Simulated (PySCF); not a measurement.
# Core binding energy against partial charge

C₅H₇N.
Z-matrix (Å and degrees, PBE0-D3(BJ)/def2-SVP geometry), rows numbered from 1:
```
H 
N   1  1.0230
C   2  1.2721  1  110.11
C   3  1.4569  2  121.85  1  -177.83
C   4  1.4967  3  130.18  2   176.16
C   5  1.4863  4   60.35  3  -115.96
C   6  1.4894  4   59.83  5   123.04
H   3  1.1087  2  123.80  1     1.45
H   5  1.0999  4  118.38  6  -109.41
H   5  1.0963  4  116.95  6   107.44
H   6  1.0894  4  127.13  5  -118.41
H   7  1.0995  4  118.72  6   108.86
H   7  1.0946  4  115.46  6  -108.45
```

Binding energies: PySCF, delta-SCF UKS SCAN, pcX-2 on the ionised atom, pcseg-1 elsewhere, spin-free X2C. Charges: PBE0/pcSseg-1 ground-state density, for the ionised atom.

```tsv
atom	environment	C 1s (eV)	Mulliken (e)	IAO (e)	Hirshfeld (e)	ESP (e)
C6	sp3 carbon at a ring junction	290.92	-0.166	-0.133	-0.046	+0.020
C4	sp3 carbon at a ring junction	290.95	-0.287	-0.016	-0.017	+0.133
C5	three-membered-ring carbon	291.23	-0.090	-0.263	-0.072	-0.592
C3	imine carbon	291.88	+0.077	+0.034	+0.044	+0.289
```

Task: How well does each charge scheme correlate with the binding energies over these sites?

Result: Mulliken: r = 0.92, slope 2.7 eV per e; Hirshfeld: r = 0.73, slope 6.6 eV per e; IAO: r = 0.42, slope 1.4 eV per e; ESP: r = 0.29, slope 0.3 eV per e. Mulliken charges have the highest r, on only 4 points.

Task: The point-charge model writes a binding energy as kq + V + constant, with V the potential of the other atoms' charges at the site. What does it give with the Mulliken charges?

Result: V = Σ 14.40 eV Å × q/r over all other atoms: +0.44 eV at C6, +0.84 eV at C4, +0.56 eV at C5, -3.29 eV at C3. Fitting binding energy − V to q gives k = 14.0 eV per e and leaves an rms residual of 0.93 eV, against 0.15 eV for the fit on q alone. The model has no term for differences in relaxation between sites.

The unrestricted hole states depart most from a pure doublet (⟨S²⟩ = 0.75; over 0.85 named) for C 1s of C3 (0.87), which makes this value less certain. The structure is a single PBE0-D3(BJ)/def2-SVP conformer in the gas phase; no vibrational or solvent corrections.

Run times: of two timed runs behind this (inputs of 13 atoms), the shorter took 13 s of wall time and the longer 38 s, on one thread (processor not recorded). Among them: PBE0/pcSseg-1 NMR shielding, 13 s.
